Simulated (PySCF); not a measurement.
Atoms are numbered as in `[CH3:1][CH2:2][C:3](=[O:4])[NH:5][CH3:6]`. Each H is labelled by its parent atom.

- B97-2/pcSseg-2 with gauge-including orbitals
- structure optimised with PBE0-D3(BJ)/def2-TZVP
- run in PySCF 2.14.0 with density-fitted response routines
- one computed conformer, no solvent, non-relativistic, equivalent nuclei averaged

Referencing at the same level of theory: $^{13}$C (185.38 ppm) and $^{1}$H (31.64 ppm) against TMS; $^{17}$O (327.66 ppm) against H2O; NH3 for $^{15}$N (261.75 ppm).

```tsv
atoms	nucleus	count	δ (ppm)
C2	$^{13}$C	1	31.2
N5	$^{15}$N	1	114.0
H(C6)	$^{1}$H	3	2.96
C1	$^{13}$C	1	10.6
C6	$^{13}$C	1	?
H(C2)	$^{1}$H	2	2.06
H(C1)	$^{1}$H	3	?
C3	$^{13}$C	1	176.0
O4	$^{17}$O	1	386.4
H(N5)	$^{1}$H	1	?
```

Question: Fill in the missing shifts.

Answer: 
- C6: 26.0 ppm, methyl carbon bonded to N; deshielded by the electronegative neighbour
- H(N5): 4.51 ppm, hydrogen on an amide-type nitrogen; exchangeable; this is the value without hydrogen bonding to other molecules
- H(C1): 1.06 ppm, hydrogen on a methyl carbon

The OH or NH signal is concentration- and solvent-dependent in practice; the value given is the gas-phase one. Shifts are as computed. Against solution values, carbons near 30 ppm lie about +3 ppm off and those near 130 ppm about +7 ppm. Of 1211 compounds with measured shifts, 218 miss one by over three times the rms of a fit or turn the order of signals round; such compounds aren't used in these exercises. Hydrogen bonding in solution shields acid and N–H amide carbonyl oxygens by tens of ppm. The C=O carbon of an acid or of an amide with N–H lies up to 10 ppm further downfield in solution, through hydrogen bonding that the calculation lacks. Unscaled 17O shifts of doubly bonded oxygen tend to come out too high, by tens of ppm or more. Experimental scales use liquid or dissolved standards, which lie at an offset from isolated NH3 (liquid NH3: subtract about 20 ppm) and H2O (liquid H2O: subtract about 36 ppm).

Time and hardware: the B97-2/pcSseg-2 NMR shielding run behind this (15 atoms in its input) took 47 s of wall time on one thread of Arm Neoverse V1, with a peak memory of 1.3 GiB. The host was shared with other jobs.
